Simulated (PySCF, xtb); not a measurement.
One start, two levels: ethanethiol (intended: SMILES CCS), torsions set: C1-C2-S3-H9 = 0 deg, H4-C1-C2-S3 = 60 deg.

```xyz
9

C     -0.4220     0.0483     0.7875
C      0.6122     0.3697    -0.2735
S      0.3776    -0.6208    -1.7925
H     -0.3553    -1.0029     1.0605
H     -1.4263     0.2485     0.4195
H     -0.2533     0.6514     1.6768
H      0.5268     1.4043    -0.6061
H      1.6264     0.1954     0.0859
H     -0.6862    -1.2941    -1.3580
```
Charge 0, spin multiplicity 1.

With GFN2-xTB in xtb the first stationary point (minimum) lies 1.45 kcal/mol below the start; the intended bonds are there; point group C1.

**Question.** What does B3LYP-D3(BJ)/def2-SVP, restricted, density fitting (PySCF) give from the same start?

**Answer.** The same connectivity: the first stationary point (minimum) lies 2.81 kcal/mol below the start; the intended bonds are there; point group C1.
Distances (Å): C1–C2 1.523, C1–H4 1.101, C1–H5 1.102, C1–H6 1.103, C2–S3 1.837, C2–H7 1.101, C2–H8 1.101, S3–H9 1.354; angles (°): C2–C1–H4 111.0, C2–C1–H5 111.1, C2–C1–H6 110.7, H4–C1–H5 107.7, H4–C1–H6 108.5, H5–C1–H6 107.7, C1–C2–S3 114.3, C1–C2–H7 111.5, C1–C2–H8 110.9, S3–C2–H7 109.0, S3–C2–H8 103.9, H7–C2–H8 106.8, C2–S3–H9 96.5.  Bonds are judged by distance (1.2 times the sum of covalent radii, 1.32 for bridging hydrogen, 1.5 where pieces are held stiffly; atoms across a flat four-ring of two O, N, S or halogen bridges, and doubly bridged s-block atoms, are not joined).
